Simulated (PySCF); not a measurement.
Isomers of C5H6O. The calculation used PySCF, TDDFT wB97X-D/def2-SVPD, vertical, gas phase, core orbitals frozen in the response. Geometries: GFN2-xTB; one conformer of each isolated species. Triplets are in the Tamm–Dancoff approximation.

Problem. Rank by computed lowest singlet excitation energy, highest first.
A. `C1C=COC=C1`
B. `Cc1ccoc1`
C. `C=CC(=C)C=O`
D. `C=C1C=COC1`
E. `CO/C=C/C#C`
F. `C#C/C=C/CO`
G. `C#CC(=O)CC`

Solution. B (6.26 eV), E (5.68 eV), F (5.54 eV), A (5.24 eV), D (5.06 eV), G (4.11 eV), C (3.66 eV).

| SMILES | S1 (eV) | α (au) | first f ≥ 0.01 (nm) | LUMO (eV) | gap (eV) | S1 mainly |
| --- | --- | --- | --- | --- | --- | --- |
| Cc1ccoc1 | 6.26 | 58.7 | 198 | 2.14 | 10.45 | H→L (97%) |
| C#C/C=C/OC | 5.68 | 67.6 | 218 | 1.42 | 9.65 | H→L (88%) |
| C#C/C=C/CO | 5.54 | 68.0 | 219 | 0.69 | 9.63 | H-1→L (83%) |
| C1=COC=CC1 | 5.24 | 58.3 | 237 | 1.92 | 9.91 | H→L (99%) |
| C=C1C=COC1 | 5.06 | 63.8 | 245 | 1.18 | 8.87 | H→L (97%) |
| C#CC(=O)CC | 4.11 | 61.3 | 205 | 0.03 | 9.89 | H→L (96%) |
| C=CC(=C)C=O | 3.66 | 66.0 | 251 | -0.37 | 8.74 | H-1→L (87%) |

H and L stand for HOMO and LUMO.

- `Cc1ccoc1`: Löwdin shares by element: HOMO carbon 82% or more (atoms not listed hold the other 18%); LUMO carbon 54% or more, oxygen 19% (atoms not listed hold the other 26%).
- `C#C/C=C/OC`: Löwdin shares by element: HOMO carbon 61% or more, oxygen 16% (atoms not listed hold the other 23%); LUMO carbon 77% or more (atoms not listed hold the other 23%).
- `C#C/C=C/CO`: Löwdin shares by element: HOMO carbon 86% or more; LUMO carbon 78% or more (atoms not listed hold the other 22%).
- `C1=COC=CC1`: Löwdin shares by element: HOMO carbon 45% or more, oxygen 23% (atoms not listed hold the other 32%); LUMO carbon 72% or more (atoms not listed hold the other 28%).
- `C=C1C=COC1`: Löwdin shares by element: HOMO carbon 58% or more, oxygen 17% (atoms not listed hold the other 26%); LUMO carbon 73% or more (atoms not listed hold the other 27%).
- `C#CC(=O)CC`: Löwdin shares by element: HOMO oxygen 65%, carbon 29% or more; LUMO carbon 61% or more, oxygen 26%.
- `C=CC(=C)C=O`: Löwdin shares by element: HOMO carbon 85% or more (atoms not listed hold the other 15%); LUMO carbon 63% or more, oxygen 16% (atoms not listed hold the other 21%).

Cost: 7 timed runs behind this (TDDFT wB97X-D/def2-SVPD; inputs of 12 atoms) took 18 to 38 s of wall time each (median 19 s), on one thread of Arm Neoverse N1 (where recorded). Some hosts were shared with other jobs.
